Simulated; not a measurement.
The input, for the program:

```yaml
crystal:
  periodic: [false, false, false]
  atoms:
    - {symbol: Si, position_ang: [0.006616, 0.005053, 0.539795]}
    - {symbol: O, position_ang: [-0.020234, -0.011087, -1.128442]}
    - {symbol: H, position_ang: [1.525956, 0.048107, 0.736434]}
    - {symbol: H, position_ang: [-0.673271, 1.203356, 1.093127]}
    - {symbol: H, position_ang: [-0.715844, -1.216268, 1.041637]}
basis:
  gaussian: {orbitals: def2-TZVP}
magnetization: {spin_polarized: false, initial_magnetization: 1}
correlation: {active_space: {ras: {orbitals: [6, 1, 73], electrons: 13, max_holes: 2, max_particles: 2}, fixed_orbitals: true}}
accuracy: high
scf: {lower_state_search: off}
```

```sh
$ dft run in.yaml --threads 1 --pin off --events-out ev --progress --plain --max-ram 2393MiB
```

(1) Roughly how long does this take on 1 thread of Arm Neoverse V2, shared host, and how much host memory?

```
these checks for a lower state are left out or cut short: stability, starts, cluster_reference, orbital_swaps, neighbouring_geometries, increment
1497 factors; integrals over basis functions are off by at most 3.8e-9 eV
mean field evaluation 1: about -9939.6421 eV, gradient 4.1e1 eV
mean field evaluation 2: about -9939.6540 eV, gradient 4.1e1 eV
mean field evaluation 4: about -9946.4474 eV, gradient 1.0e1 eV
mean field evaluation 8: about -9947.3362 eV, gradient 1.6e-1 eV
mean field evaluation 16: about -9947.3513 eV, gradient 2.4e-6 eV
mean field -9947.35127151 eV, -365.5584166711 hartree, gradient 3.8e-8 eV, S^2 0.750000; 0 other end points of the search recorded, 0 dependent functions left out
reference -9947.35127151 eV, -365.5584166711 hartree; 13, 12 occupied and 73, 74 virtual orbitals, 1497 factors
state -9956.00571058 eV, -365.8764614408 hartree
Total energy: -9956.00571058 eV, -365.8764614408 hartree
Checks for a lower state left out: stability, starts, cluster_reference, orbital_swaps, neighbouring_geometries, increment
```

Natural occupations: 1.9823 1.9747 1.9720 1.9683 1.9681 1.9672 0.9950 0.0218 0.0194 0.0152 0.0133 0.0098 0.0091 0.0084 0.0064 0.0063 0.0058 0.0057 0.0048 0.0047 0.0045 0.0044 0.0041 0.0036.

Results:

(1) 55 s wall and 0.54 GiB.
